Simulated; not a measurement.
C3H9N, triplet, at the geometry of the source list (a higher spin typed on purpose: for a closed-shell molecule this is an excited state); B3LYP/pcseg-1 run with an electronic-structure code.

Here is a job for the program.
Input:
```yaml
crystal:
  periodic: [false, false, false]
  atoms:
    - {symbol: C, position_ang: [-0.35760000, 1.30020000, 0.29480000]}
    - {symbol: N, position_ang: [-0.13680000, -0.12320000, 0.43870000]}
    - {symbol: C, position_ang: [1.26680000, -0.45270000, 0.30920000]}
    - {symbol: C, position_ang: [-0.94200000, -0.87700000, -0.49870000]}
    - {symbol: H, position_ang: [-0.06670000, 1.67800000, -0.69890000]}
    - {symbol: H, position_ang: [0.22140000, 1.82880000, 1.05040000]}
    - {symbol: H, position_ang: [-1.41340000, 1.51470000, 0.45250000]}
    - {symbol: H, position_ang: [1.67370000, -0.20010000, -0.68350000]}
    - {symbol: H, position_ang: [1.39910000, -1.52030000, 0.47740000]}
    - {symbol: H, position_ang: [1.83160000, 0.09110000, 1.06470000]}
    - {symbol: H, position_ang: [-0.69290000, -0.65480000, -1.54910000]}
    - {symbol: H, position_ang: [-0.79050000, -1.94100000, -0.32350000]}
    - {symbol: H, position_ang: [-1.99270000, -0.64360000, -0.33410000]}
basis:
  gaussian:
    orbitals: pcseg-1.json
    fitting: {mean_field: cc-pVTZ-JKFIT}
hamiltonian:
  xc: b3lyp
magnetization: {spin_polarized: true, initial_magnetization: 2}
```
The basis file holds pcseg-1 in the JSON format of the Basis Set Exchange.

The log (banner, timings and long lists left out):

```
Functional definition: B3LYP
586 factors; integrals over basis functions are off by at most 1.1e-1 eV
mean field evaluation 1: about -4731.3762 eV, gradient 4.2e1 eV
mean field evaluation 2: about -4727.9213 eV, gradient 5.0e1 eV
mean field evaluation 4: about -4740.7234 eV, gradient 3.7e0 eV
mean field evaluation 8: about -4740.7860 eV, gradient 5.8e-2 eV
mean field evaluation 16: about -4740.7862 eV, gradient 5.3e-5 eV
mean field -4740.78616130 eV, -174.2206780075 hartree, gradient 5.3e-5 eV, S^2 2.003945; 0 other end points of the search recorded, 0 dependent functions left out
reference -4740.78643164 eV, -174.2206879423 hartree; 18, 16 occupied and 83, 85 virtual orbitals, 586 factors
Total energy: -4740.78643164 eV, -174.2206879423 hartree
```
